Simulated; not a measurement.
Geometry (Å), basis def2-TZVP:
```xyz
4

Al     0.39537     0.28265    -0.02147
F     -1.06935    -0.66768     0.05347
F     -0.57224     1.54937    -0.79306
F      1.21621    -1.07962     0.75588
```

Output of a run of the program:

```
Functional definition: B3LYP
integrals: 0.04 GiB planned
727 factors; their error is unknown
mean field: 0.51 GiB planned
mean field evaluation 1: about -14748.8064 eV, gradient 3.2e1 eV
mean field evaluation 2: about -14742.0976 eV, gradient 5.8e1 eV
mean field evaluation 4: about -14751.6477 eV, gradient 2.2e0 eV
mean field evaluation 8: about -14751.6623 eV, gradient 1.6e-1 eV
mean field evaluation 16: about -14751.6983 eV, gradient 2.3e-4 eV
mean field evaluation 32: about -14750.7708 eV, gradient 1.1e1 eV
mean field -14751.69827600 eV, -542.1149125827 hartree, gradient 3.5e-5 eV, S^2 2.006938; 6 other end points of the search recorded, 0 dependent functions left out
the calculation of the forces begins
reference -14751.69848036 eV, -542.1149200928 hartree; 21, 19 occupied and 109, 111 virtual orbitals, 727 factors
relax step   1: F+E_penalty+E_count = -14751.76674396 eV  Δ(F+E_penalty+E_count) = +0.000e0 eV  max|allowed force component| = 6.040e-1 eV/Å  Δτ_max = 0.0000 Å  (109 SCF iters, accepted)
these checks for a lower state are left out or cut short: starts, cluster_reference, orbital_swaps, neighbouring_geometries, increment
integrals: 0.04 GiB planned
727 factors; their error is unknown
mean field: 0.51 GiB planned
mean field -14751.76111288 eV, -542.1172217954 hartree, gradient 1.4e-5 eV, S^2 2.006681; 0 other end points of the search recorded, 0 dependent functions left out
the calculation of the forces begins
reference -14751.76131695 eV, -542.1172292950 hartree; 21, 19 occupied and 109, 111 virtual orbitals, 727 factors
relax step   2: F+E_penalty+E_count = -14751.82990824 eV  Δ(F+E_penalty+E_count) = -6.316e-2 eV  max|allowed force component| = 5.591e-1 eV/Å  Δτ_max = 0.0393 Å  (44 SCF iters, accepted)
these checks for a lower state are left out or cut short: starts, cluster_reference, orbital_swaps, neighbouring_geometries, increment
integrals: 0.04 GiB planned
727 factors; their error is unknown
mean field: 0.52 GiB planned
mean field -14751.82264746 eV, -542.1194831495 hartree, gradient 2.1e-5 eV, S^2 2.005540; 0 other end points of the search recorded, 0 dependent functions left out
the calculation of the forces begins
reference -14751.82284614 eV, -542.1194904510 hartree; 21, 19 occupied and 109, 111 virtual orbitals, 727 factors
relax step   3: F+E_penalty+E_count = -14751.89261997 eV  Δ(F+E_penalty+E_count) = -6.271e-2 eV  max|allowed force component| = 3.864e-1 eV/Å  Δτ_max = 0.1486 Å  (48 SCF iters, accepted)
these checks for a lower state are left out or cut short: starts, cluster_reference, orbital_swaps, neighbouring_geometries, increment
integrals: 0.04 GiB planned
727 factors; their error is unknown
mean field: 0.51 GiB planned
mean field evaluation 64: about -14751.8456 eV, gradient 1.1e-3 eV
mean field -14751.84563478 eV, -542.1203279180 hartree, gradient 1.6e-5 eV, S^2 2.005723; 0 other end points of the search recorded, 0 dependent functions left out
the calculation of the forces begins
reference -14751.84583576 eV, -542.1203353039 hartree; 21, 19 occupied and 109, 111 virtual orbitals, 727 factors
relax step   4: F+E_penalty+E_count = -14751.91525280 eV  Δ(F+E_penalty+E_count) = -2.263e-2 eV  max|allowed force component| = 2.181e-1 eV/Å  Δτ_max = 0.0740 Å  (45 SCF iters, accepted)
these checks for a lower state are left out or cut short: starts, cluster_reference, orbital_swaps, neighbouring_geometries, increment
integrals: 0.04 GiB planned
727 factors; their error is unknown
mean field: 0.51 GiB planned
mean field -14751.85582972 eV, -542.1207025751 hartree, gradient 2.9e-5 eV, S^2 2.005746; 0 other end points of the search recorded, 0 dependent functions left out
the calculation of the forces begins
reference -14751.85603109 eV, -542.1207099753 hartree; 21, 19 occupied and 109, 111 virtual orbitals, 727 factors
relax step   5: F+E_penalty+E_count = -14751.92551132 eV  Δ(F+E_penalty+E_count) = -1.026e-2 eV  max|allowed force component| = 3.149e-1 eV/Å  Δτ_max = 0.0298 Å  (46 SCF iters, accepted)
these checks for a lower state are left out or cut short: starts, cluster_reference, orbital_swaps, neighbouring_geometries, increment
integrals: 0.04 GiB planned
727 factors; their error is unknown
mean field: 0.52 GiB planned
mean field -14751.91797568 eV, -542.1229863973 hartree, gradient 1.2e-5 eV, S^2 2.005358; 0 other end points of the search recorded, 0 dependent functions left out
the calculation of the forces begins
reference -14751.91817585 eV, -542.1229937532 hartree; 21, 19 occupied and 109, 111 virtual orbitals, 727 factors
relax step   6: F+E_penalty+E_count = -14751.98751954 eV  Δ(F+E_penalty+E_count) = -6.201e-2 eV  max|allowed force component| = 2.267e0 eV/Å  Δτ_max = 0.1965 Å  (54 SCF iters, accepted)
these checks for a lower state are left out or cut short: starts, cluster_reference, orbital_swaps, neighbouring_geometries, increment
integrals: 0.04 GiB planned
727 factors; their error is unknown
mean field: 0.52 GiB planned
mean field -14752.00286863 eV, -542.1261061554 hartree, gradient 1.1e-5 eV, S^2 2.005629; 0 other end points of the search recorded, 0 dependent functions left out
the calculation of the forces begins
reference -14752.00306696 eV, -542.1261134441 hartree; 21, 19 occupied and 109, 111 virtual orbitals, 727 factors
relax step   7: F+E_penalty+E_count = -14752.07239462 eV  Δ(F+E_penalty+E_count) = -8.488e-2 eV  max|allowed force component| = 1.408e0 eV/Å  Δτ_max = 0.0369 Å  (43 SCF iters, accepted)
these checks for a lower state are left out or cut short: starts, cluster_reference, orbital_swaps, neighbouring_geometries, increment
integrals: 0.04 GiB planned
727 factors; their error is unknown
mean field: 0.51 GiB planned
mean field evaluation 96: about -14752.1885 eV, gradient 1.2e-1 eV
mean field -14752.18863677 eV, -542.1329330088 hartree, gradient 2.0e-5 eV, S^2 2.005793; 0 other end points of the search recorded, 0 dependent functions left out
the calculation of the forces begins
reference -14752.18883373 eV, -542.1329402467 hartree; 21, 19 occupied and 109, 111 virtual orbitals, 727 factors
relax step   8: F+E_penalty+E_count = -14752.25748444 eV  Δ(F+E_penalty+E_count) = -1.851e-1 eV  max|allowed force component| = 7.537e-1 eV/Å  Δτ_max = 0.1971 Å  (47 SCF iters, accepted)
these checks for a lower state are left out or cut short: starts, cluster_reference, orbital_swaps, neighbouring_geometries, increment
integrals: 0.04 GiB planned
727 factors; their error is unknown
mean field: 0.51 GiB planned
mean field -14752.21892331 eV, -542.1340460187 hartree, gradient 2.2e-5 eV, S^2 2.006908; 0 other end points of the search recorded, 0 dependent functions left out
the calculation of the forces begins
reference -14752.21911783 eV, -542.1340531670 hartree; 21, 19 occupied and 109, 111 virtual orbitals, 727 factors
relax step   9: F+E_penalty+E_count = -14752.28722992 eV  Δ(F+E_penalty+E_count) = -2.975e-2 eV  max|allowed force component| = 1.091e0 eV/Å  Δτ_max = 0.1952 Å  (48 SCF iters, accepted)
these checks for a lower state are left out or cut short: starts, cluster_reference, orbital_swaps, neighbouring_geometries, increment
integrals: 0.04 GiB planned
727 factors; their error is unknown
mean field: 0.51 GiB planned
mean field -14752.43196376 eV, -542.1418751106 hartree, gradient 2.0e-5 eV, S^2 2.006328; 0 other end points of the search recorded, 0 dependent functions left out
the calculation of the forces begins
reference -14752.43215764 eV, -542.1418822356 hartree; 21, 19 occupied and 109, 111 virtual orbitals, 727 factors
relax step  10: F+E_penalty+E_count = -14752.50197862 eV  Δ(F+E_penalty+E_count) = -2.147e-1 eV  max|allowed force component| = 4.280e-1 eV/Å  Δτ_max = 0.2000 Å  (50 SCF iters, accepted)
these checks for a lower state are left out or cut short: starts, cluster_reference, orbital_swaps, neighbouring_geometries, increment
integrals: 0.04 GiB planned
727 factors; their error is unknown
mean field: 0.51 GiB planned
mean field -14752.37946820 eV, -542.1399459344 hartree, gradient 1.3e-5 eV, S^2 2.005263; 0 other end points of the search recorded, 0 dependent functions left out
the calculation of the forces begins
reference -14752.37966167 eV, -542.1399530441 hartree; 21, 19 occupied and 109, 111 virtual orbitals, 727 factors
relax step  11: F+E_penalty+E_count = -14752.44905274 eV  Δ(F+E_penalty+E_count) = +5.293e-2 eV  max|allowed force component| = 9.279e-1 eV/Å  Δτ_max = 0.1952 Å  (46 SCF iters, rejected (line search))
these checks for a lower state are left out or cut short: starts, cluster_reference, orbital_swaps, neighbouring_geometries, increment
integrals: 0.04 GiB planned
727 factors; their error is unknown
mean field: 0.51 GiB planned
mean field evaluation 128: about -14752.4789 eV, gradient 8.4e-3 eV
mean field -14752.47887269 eV, -542.1435989822 hartree, gradient 2.5e-5 eV, S^2 2.005819; 0 other end points of the search recorded, 0 dependent functions left out
the calculation of the forces begins
reference -14752.47906539 eV, -542.1436060635 hartree; 21, 19 occupied and 109, 111 virtual orbitals, 727 factors
relax step  12: F+E_penalty+E_count = -14752.54941178 eV  Δ(F+E_penalty+E_count) = -4.743e-2 eV  max|allowed force component| = 3.935e-1 eV/Å  Δτ_max = 0.0976 Å  (43 SCF iters, accepted)
these checks for a lower state are left out or cut short: starts, cluster_reference, orbital_swaps, neighbouring_geometries, increment
integrals: 0.04 GiB planned
727 factors; their error is unknown
mean field: 0.51 GiB planned
mean field -14752.48806522 eV, -542.1439368013 hartree, gradient 1.2e-5 eV, S^2 2.005854; 0 other end points of the search recorded, 0 dependent functions left out
the calculation of the forces begins
reference -14752.48825909 eV, -542.1439439257 hartree; 21, 19 occupied and 109, 111 virtual orbitals, 727 factors
relax step  13: F+E_penalty+E_count = -14752.55841933 eV  Δ(F+E_penalty+E_count) = -9.008e-3 eV  max|allowed force component| = 1.245e-1 eV/Å  Δτ_max = 0.0305 Å  (42 SCF iters, accepted)
these checks for a lower state are left out or cut short: starts, cluster_reference, orbital_swaps, neighbouring_geometries, increment
integrals: 0.04 GiB planned
727 factors; their error is unknown
mean field: 0.51 GiB planned
mean field -14752.48905306 eV, -542.1439731039 hartree, gradient 1.4e-5 eV, S^2 2.005871; 0 other end points of the search recorded, 0 dependent functions left out
the calculation of the forces begins
reference -14752.48924710 eV, -542.1439802346 hartree; 21, 19 occupied and 109, 111 virtual orbitals, 727 factors
relax step  14: F+E_penalty+E_count = -14752.55940208 eV  Δ(F+E_penalty+E_count) = -9.828e-4 eV  max|allowed force component| = 5.836e-3 eV/Å  Δτ_max = 0.0147 Å  (41 SCF iters, accepted)
these checks for a lower state are left out or cut short: starts, cluster_reference, orbital_swaps, neighbouring_geometries, increment
integrals: 0.04 GiB planned
727 factors; their error is unknown
mean field: 0.51 GiB planned
mean field -14752.48905238 eV, -542.1439730788 hartree, gradient 4.5e-5 eV, S^2 2.005872; 0 other end points of the search recorded, 0 dependent functions left out
the calculation of the forces begins
reference -14752.48924642 eV, -542.1439802097 hartree; 21, 19 occupied and 109, 111 virtual orbitals, 727 factors
relax step  15: F+E_penalty+E_count = -14752.55940804 eV  Δ(F+E_penalty+E_count) = -5.956e-6 eV  max|allowed force component| = 2.414e-3 eV/Å  Δτ_max = 0.0009 Å  (29 SCF iters, accepted)
these checks for a lower state are left out or cut short: starts, cluster_reference, orbital_swaps, neighbouring_geometries, increment
integrals: 0.04 GiB planned
727 factors; their error is unknown
mean field: 0.51 GiB planned
mean field -14752.48904940 eV, -542.1439729691 hartree, gradient 1.8e-5 eV, S^2 2.005871; 0 other end points of the search recorded, 0 dependent functions left out
the calculation of the forces begins
reference -14752.48924344 eV, -542.1439801001 hartree; 21, 19 occupied and 109, 111 virtual orbitals, 727 factors
relax step  16: F+E_penalty+E_count = -14752.55940874 eV  Δ(F+E_penalty+E_count) = -6.964e-7 eV  max|allowed force component| = 4.957e-4 eV/Å  Δτ_max = 0.0003 Å  (28 SCF iters, accepted)
integrals: 0.04 GiB planned
727 factors; their error is unknown
mean field: 0.51 GiB planned
mean field evaluation 160: about -14752.4511 eV, gradient 4.8e-1 eV
mean field -14752.48904940 eV, -542.1439729691 hartree, gradient 1.8e-5 eV, S^2 2.005871; 3 other end points of the search recorded, 0 dependent functions left out
the calculation of the forces begins
reference -14752.48924344 eV, -542.1439801001 hartree; 21, 19 occupied and 109, 111 virtual orbitals, 727 factors
Total energy: -14752.55960278 eV, -542.1465657581 hartree
Atom 0 at     0.250135     0.258882     0.595729 Å, force    -0.000218     0.000284     0.000496 eV/Å
Atom 1 at    -1.378691    -0.319566     0.049288 Å, force    -0.000135    -0.000170     0.000069 eV/Å
Atom 2 at    -0.312268     1.026897    -0.946974 Å, force     0.000008     0.000263    -0.000422 eV/Å
Atom 3 at     1.410806    -0.881484     0.296777 Å, force     0.000345    -0.000378    -0.000143 eV/Å
Dipole moment:    -0.126744     0.252930     0.206208 e Å
```

Question: Write an input that produces this run.

Answer: Several could match. The run is AlF3 in a triplet state (S^2 near 2, two more up than down electrons), an excited state: the ground state is a planar closed-shell singlet. The input computed here: 
Input:
```yaml
crystal:
  periodic: [false, false, false]
  atoms:
    - {symbol: Al, position_ang: [0.39536631, 0.28265114, -0.02147304]}
    - {symbol: F, position_ang: [-1.06935412, -0.66767707, 0.05346860]}
    - {symbol: F, position_ang: [-0.57224437, 1.54937279, -0.79305511]}
    - {symbol: F, position_ang: [1.21621384, -1.07961626, 0.75587928]}
basis:
  gaussian:
    orbitals: def2-TZVP
hamiltonian:
  xc: b3lyp
  dispersion: d3bj
magnetization: {spin_polarized: true, initial_magnetization: 2}
relax: {f_tol: 0.002, max_steps: 150}
```
